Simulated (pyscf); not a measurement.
One four-centre exchange on the singlet surface with elements of a group swapped. ωB97M-D3(BJ)/def2-TZVP, eV, from the separated reactants. Single points on ωB97X-D3(BJ)/def2-SVP structures (PySCF, gas phase).

```
step                                         barrier  reaction energy  imaginary mode (i cm⁻¹)
-------------------------------------------  -------  ---------------  -----------------------
O=V(OH)(F)–F + HF → O=V(F)(F)–F + H₂O           0.26            -0.16                      616
O=V(OH)(Cl)–Cl + HCl → O=V(Cl)(Cl)–Cl + H₂O        ?                ?                      713
```

**Question.** What belongs in the gaps?

**Answer.** 
- O=V(OH)(Cl)–Cl + HCl → O=V(Cl)(Cl)–Cl + H₂O, barrier: 0.65
- O=V(OH)(Cl)–Cl + HCl → O=V(Cl)(Cl)–Cl + H₂O, reaction energy: -0.02

Row 1: On the reactant side the descent ends in a complex (not fully relaxed), 0.21 eV under the separated species and 0.45 eV under the saddle at ωB97X-D3(BJ)/def2-TZVP. On the product side the descent ends in an adduct with a O–V contact, 0.49 eV under the separated species and 0.88 eV under the saddle at ωB97X-D3(BJ)/def2-TZVP. Row 2: On the product side the descent ends in an adduct with a O–V contact, 0.31 eV under the separated species and 0.96 eV under the saddle at ωB97X-D3(BJ)/def2-TZVP. Each row is the saddle that its search found.
